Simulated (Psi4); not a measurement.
# CH3O2 (SMILES [O]CO) at U-wB97X-V/def2-TZVP, part 2 of 2

Psi4 1.11.

## 3. The singlet cation

Contents of job.json:

```json
{
  "schema_name": "qcschema_input",
  "schema_version": 1,
  "molecule": {
    "schema_name": "qcschema_molecule",
    "schema_version": 2,
    "symbols": ["O", "C", "O", "H", "H", "H"],
    "geometry": [-0.36658797, -2.85418565, 0.79498888, 0.12124483, -0.66115848, -0.06047124, -1.08634686, 1.37778042, 1.12631456, -0.27680708, -0.54601747, -2.16543717, 2.23295708, -0.28311877, -0.06203971, -0.6244789, 2.96669994, 0.36662577],
    "molecular_charge": 1,
    "molecular_multiplicity": 1,
    "fix_symmetry": "c1",
    "fix_com": true,
    "fix_orientation": true
  },
  "driver": "energy",
  "model": {
    "method": "wb97x-v",
    "basis": "def2-TZVP"
  },
  "keywords": {
    "reference": "rks",
    "puream": true,
    "e_convergence": 1e-09,
    "d_convergence": 1e-08,
    "scf_type": "pk",
    "dft_radial_points": 99,
    "dft_spherical_points": 590
  }
}
```

Started as:

```sh
psi4 --qcschema job.json -n 1 --memory 1600MB
```

stdout:

```text
Psi4 1.11 release

   => Loading Basis Set <=

    Name: DEF2-TZVP
    Role: ORBITAL
    Keyword: BASIS

         ---------------------------------------------------------
                                   SCF
                              RKS Reference
                        1 Threads,   1525 MiB Core
         ---------------------------------------------------------

  ==> Geometry <==

    Molecular point group: c1
    Full point group: C1

    Geometry (in Bohr), charge = 1, multiplicity = 1:

       Center              X                  Y                   Z               Mass
    ------------   -----------------  -----------------  -----------------  -----------------
         O           -0.366587970000    -2.854185650000     0.794988880000    15.994914619570
         C            0.121244830000    -0.661158480000    -0.060471240000    12.000000000000
         O           -1.086346860000     1.377780420000     1.126314560000    15.994914619570
         H           -0.276807080000    -0.546017470000    -2.165437170000     1.007825032230
         H            2.232957080000    -0.283118770000    -0.062039710000     1.007825032230
         H           -0.624478900000     2.966699940000     0.366625770000     1.007825032230

  Running in c1 symmetry.

  Rotational constants: A =      0.98834  B =      0.33132  C =      0.25979 [cm^-1]
  Rotational constants: A =  29629.64975  B =   9932.78712  C =   7788.17247 [MHz]
  Nuclear repulsion =   75.039383997211900

  Charge       = 1
  Multiplicity = 1
  Electrons    = 24
  Nalpha       = 12
  Nbeta        = 12

  ==> Algorithm <==

  SCF Algorithm Type is PK.
  DIIS enabled.
  MOM disabled.
  Fractional occupation disabled.
  Guess Type is SAD.
  Energy threshold   = 1.00e-09
  Density threshold  = 1.00e-08
  Integral threshold = 1.00e-12

  ==> Primary Basis <==

  Basis Set: DEF2-TZVP
    Blend: DEF2-TZVP
    Number of shells: 45
    Number of basis functions: 111
    Number of Cartesian functions: 126
    Spherical Harmonics?: true
    Max angular momentum: 3

  ==> DFT Potential <==

   => LibXC <=

    Version 7.1.2

   => Composite Functional: WB97X-V <=

    wB97X-V Hyb-GGA Exchange-Correlation Functional

    Deriv               =              1
    GGA                 =           TRUE
    Meta                =          FALSE

    Exchange Hybrid     =           TRUE
    MP2 Hybrid          =          FALSE

   => Exchange-Correlation Functionals <=

    1.0000   wB97X-V range-separated functional

   => Exact (HF) Exchange <=

    0.8330            HF,LR [omega = 0.3000]
    0.1670               HF

   => LibXC Density Thresholds  <==

    XC_HYB_GGA_XC_WB97X_V:  1.00E-14

   => VV10 Non-Local Parameters <=

    VV10 B              =     6.0000E+00
    VV10 C              =     1.0000E-02

   => Molecular Quadrature <=

    Radial Scheme          =       TREUTLER
    Pruning Scheme         =           NONE
    Nuclear Scheme         =       TREUTLER

    Blocking Scheme        =         OCTREE
    BS radius alpha        =              1
    Pruning alpha          =              1
    Radial Points          =             99
    Spherical Points       =            590
    Total Points           =         335743
    Total Blocks           =           2461
    Max Points             =            256
    Max Functions          =            109
    Weights Tolerance      =       1.00E-15

  ==> Integral Setup <==

  Using in-core PK algorithm.
   Calculation information:
      Number of atoms:                   6
      Number of AO shells:              45
      Number of primitives:             78
      Number of atomic orbitals:       126
      Number of basis functions:       111

      Integral cutoff                 1.00e-12
      Number of threads:                 1

  Performing in-core PK
  Using 57967308 doubles for integral storage.
  We computed 517027 shell quartets total.
  Whereas there are 536130 unique shell quartets.

  Computing range-separated integrals for PK
  We computed 517027 wK shell quartets total.
  Whereas there are 536130 wK unique shell quartets.

  ==> DiskJK: Disk-Based J/K Matrices <==

    J tasked:                  Yes
    K tasked:                  Yes
    wK tasked:                 Yes
    Omega:               3.000E-01
    Memory [MiB]:             1029
    Schwarz Cutoff:          1E-12

  Cached 11.1% of DFT collocation blocks in 0.105 [GiB].

  Minimum eigenvalue in the overlap matrix is 1.5936087764E-03.
  Reciprocal condition number of the overlap matrix is 2.3113835532E-04.
    Using symmetric orthogonalization.

  ==> Pre-Iterations <==

  SCF Guess: Superposition of Atomic Densities via on-the-fly atomic UHF (no occupation information).

   -------------------------
    Irrep   Nso     Nmo
   -------------------------
     A        111     111
   -------------------------
    Total     111     111
   -------------------------

  ==> Iterations <==

                        Total Energy        Delta E     RMS |[F,P]|

   @RKS iter SAD:  -189.68305256084597   -1.89683e+02   0.00000e+00
   @RKS iter   1:  -189.75617883353181   -7.31263e-02   4.56572e-03 ADIIS/DIIS
   @RKS iter   2:  -189.74327094467776    1.29079e-02   5.46621e-03 ADIIS/DIIS
   @RKS iter   3:  -189.86818647012180   -1.24916e-01   8.10715e-04 ADIIS/DIIS
   @RKS iter   4:  -189.86848068294935   -2.94213e-04   8.54250e-04 ADIIS/DIIS
   @RKS iter   5:  -189.87169426159147   -3.21358e-03   6.37866e-05 DIIS
   @RKS iter   6:  -189.87175169216351   -5.74306e-05   4.17204e-05 DIIS
   @RKS iter   7:  -189.87176470328393   -1.30111e-05   1.87104e-05 DIIS
   @RKS iter   8:  -189.87176750615367   -2.80287e-06   6.29914e-06 DIIS
   @RKS iter   9:  -189.87176786670372   -3.60550e-07   1.62058e-06 DIIS
   @RKS iter  10:  -189.87176789976914   -3.30654e-08   2.80485e-07 DIIS
   @RKS iter  11:  -189.87176790113850   -1.36936e-09   4.77425e-08 DIIS
   @RKS iter  12:  -189.87176790119787   -5.93730e-11   1.98484e-08 DIIS
   @RKS iter  13:  -189.87176790122103   -2.31637e-11   1.51122e-08 DIIS
   @RKS iter  14:  -189.87176790125477   -3.37366e-11   7.80943e-09 DIIS
  Energy and wave function converged.

  ==> Post-Iterations <==

   Electrons on quadrature grid:
      Ntotal   =   24.0000003884 ; deviation = 3.884e-07

    Orbital Energies [Eh]
    ---------------------

    Doubly Occupied:

       1A    -19.600583     2A    -19.553862     3A    -10.711406
       4A     -1.529862     5A     -1.451091     6A     -1.092699
       7A     -0.980298     8A     -0.928920     9A     -0.884141
      10A     -0.792056    11A     -0.726296    12A     -0.719342

    Virtual:

      13A     -0.422887    14A     -0.123396    15A     -0.078029
      16A     -0.056298    17A     -0.032508    18A     -0.001113
      19A      0.097559    20A      0.101428    21A      0.155215
      22A      0.189373    23A      0.225074    24A      0.252628
      25A      0.279711    26A      0.292587    27A      0.316409
      28A      0.320413    29A      0.400111    30A      0.456771
      31A      0.478203    32A      0.521271    33A      0.574019
      34A      0.606774    35A      0.657526    36A      0.675471
      37A      0.780692    38A      0.838493    39A      1.112891
      40A      1.174603    41A      1.190384    42A      1.235264
      43A      1.333868    44A      1.368018    45A      1.389906
      46A      1.421666    47A      1.460915    48A      1.473722
      49A      1.583471    50A      1.687940    51A      1.731176
      52A      1.765326    53A      1.794473    54A      1.905977
      55A      1.950519    56A      2.029913    57A      2.073099
      58A      2.077923    59A      2.145550    60A      2.191467
      61A      2.227063    62A      2.311003    63A      2.447422
      64A      2.487324    65A      2.602161    66A      2.615455
      67A      2.659046    68A      2.731705    69A      2.771830
      70A      2.778519    71A      2.798251    72A      2.976703
      73A      3.036987    74A      3.058833    75A      3.188586
      76A      3.193781    77A      3.353203    78A      3.364115
      79A      3.450772    80A      3.740835    81A      3.803491
      82A      3.837319    83A      4.057839    84A      4.292693
      85A      4.910092    86A      4.933547    87A      4.986001
      88A      5.070089    89A      5.118983    90A      5.153846
      91A      5.315421    92A      5.431382    93A      5.596889
      94A      5.643283    95A      5.766236    96A      5.851531
      97A      5.957104    98A      6.096430    99A      6.103494
     100A      6.182126   101A      6.251737   102A      6.423351
     103A      6.510954   104A      6.563809   105A      6.673602
     106A      6.704168   107A      6.760646   108A      6.989218
     109A     22.515261   110A     43.241261   111A     43.403725

    Final Occupation by Irrep:
              A
    DOCC [    12 ]
    NA   [    12 ]
    NB   [    12 ]

  @RKS Final Energy:  -189.87176790125477

   => Energetics <=

    Nuclear Repulsion Energy =             75.0393839972118997
    One-Electron Energy =                -400.8905602603047100
    Two-Electron Energy =                 152.2970133690299690
    DFT Exchange-Correlation Energy =     -16.4163925254623102
    Empirical Dispersion Energy =           0.0000000000000000
    VV10 Nonlocal Energy =                  0.0987875182704019
    Total Energy =                       -189.8717679012547705

Computation Completed

Properties will be evaluated at   0.000000,   0.000000,   0.000000 [a0]

Properties computed using the SCF density matrix

 Multipole Moments:

 ------------------------------------------------------------------------------------
     Multipole            Electronic (a.u.)      Nuclear  (a.u.)        Total (a.u.)
 ------------------------------------------------------------------------------------

 L = 1.  Multiply by 2.5417464519 to convert [e a0] to [Debye]
 Dipole X            :         10.1665344           -9.5643386            0.6021958
 Dipole Y            :         14.0391250          -13.6406290            0.3984960
 Dipole Z            :        -13.9174770           13.1467490           -0.7707280
 Magnitude           :                                                    1.0561536

 ------------------------------------------------------------------------------------

	total time  =         82 seconds =       1.37 minutes

    Psi4 run time: 0:01:21.72
```

The result, in JSON:

```text
{
 "driver": "energy",
 "model": {
  "method": "wb97x-v",
  "basis": "def2-TZVP"
 },
 "success": true,
 "return_result": -189.87176790125477,
 "properties": {
  "calcinfo_nbasis": 111,
  "calcinfo_nmo": 111,
  "calcinfo_nalpha": 12,
  "calcinfo_nbeta": 12,
  "calcinfo_natom": 6,
  "nuclear_repulsion_energy": 75.0393839972119,
  "return_energy": -189.87176790125477,
  "scf_one_electron_energy": -400.8905602603047,
  "scf_two_electron_energy": 152.29701336902997,
  "scf_vv10_energy": 0.09878751827040186,
  "scf_xc_energy": -16.41639252546231,
  "scf_dipole_moment": [0.6021958183131275, 0.3984959687159151, -0.7707280171940347],
  "scf_total_energy": -189.87176790125477,
  "scf_iterations": 14
 }
}
```

Wall time 83 s (1 thread of Intel Xeon Platinum 8488C (Sapphire Rapids), shared host); peak memory 0.78 GiB.

## 4. Summary of results

The summary covers parts 1 to 2.

At U-wB97X-V/def2-TZVP:

```
                                          quantity          value
                       doublet CH3O2: total energy  -190.28849 Eh
                      doublet CH3O2: dipole moment         3.47 D
 doublet CH3O2: HOMO energy (highest over α and β)      -10.59 eV
  doublet CH3O2: LUMO energy (lowest over α and β)       -1.65 eV
                               doublet CH3O2: ⟨S²⟩          0.756
                      singlet cation: total energy  -189.87177 Eh
                       singlet cation: HOMO energy      -19.57 eV
                       singlet cation: LUMO energy      -11.51 eV
                     singlet cation: HOMO–LUMO gap        8.07 eV
vertical ionisation energy (to the singlet cation)      11.340 eV
```

What this shows: Removing an electron at fixed nuclei costs 11.34 eV (261 kcal/mol). Only the singlet of the ionised species was computed; a triplet could lie lower.
